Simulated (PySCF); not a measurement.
Donors bound to In(F)3. Gas-phase values, no solvent. One relaxed conformer stands for each flexible species; it need not be the lowest. Strings in code marks are SMILES.

The dipole moment from two functionals at the same geometries (PBE0-D4/def2-SVP), both in PySCF: PBE-D3(BJ)/def2-TZVP and PBE0-D4/def2-TZVP. 

```csv
species,PBE-D3(BJ)/def2-TZVP (D)
free base NH3 (`N`),1.75
adduct with N(CH3)3 ([In(F)3(N(CH3)3)]),5.77
free base N(CH3)3 (`CN(C)C`),0.31
free base CH3OH (`OC`),1.58
```

Problem. What does PBE0-D4/def2-TZVP give for each?

Solution. 
- free base NH3 (`N`): 1.79
- adduct with N(CH3)3 ([In(F)3(N(CH3)3)]): 5.87
- free base N(CH3)3 (`CN(C)C`): 0.41
- free base CH3OH (`OC`): 1.65
Over these rows, drawn at random from the members with no instability flagged (it was tested for open shells, ions and some series alone), PBE minus PBE0-D4: mean -0.08 D, from -0.10 D to -0.04 D.
